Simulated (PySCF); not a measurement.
Gas-phase reaction: t-C2H2Cl2 + 2 H + Cl2 ⇌ 2 CH2Cl2

Method: PySCF energies plus ideal-gas RRHO corrections (1 bar). † marks an energy on the PBE0/def2-TZVP geometry and frequencies; other levels use their own. MP2 and CCSD(T) freeze the core. Open shells (unrestricted): H (multiplicity 2); the rest are closed-shell singlets. MP2 isn't extrapolated to the basis-set limit. CCSD(T) isn't extrapolated to the basis-set limit.

MP2/def2-TZVPP† gives ΔH°(298 K) = -617 kJ.

### Question
What do CCSD(T)/def2-TZVPP†, PBE/def2-SVP, PBE0/def2-TZVP give?

### Answer
CCSD(T)/def2-TZVPP†: -626 kJ; PBE/def2-SVP: -602 kJ; PBE0/def2-TZVP: -616 kJ. For scale, ΔH°(298 K) is -617 kJ at this level, -627 kJ at ωB97M-V/def2-TZVP†, and runs from -661 to -534 kJ over the 20 levels computed.
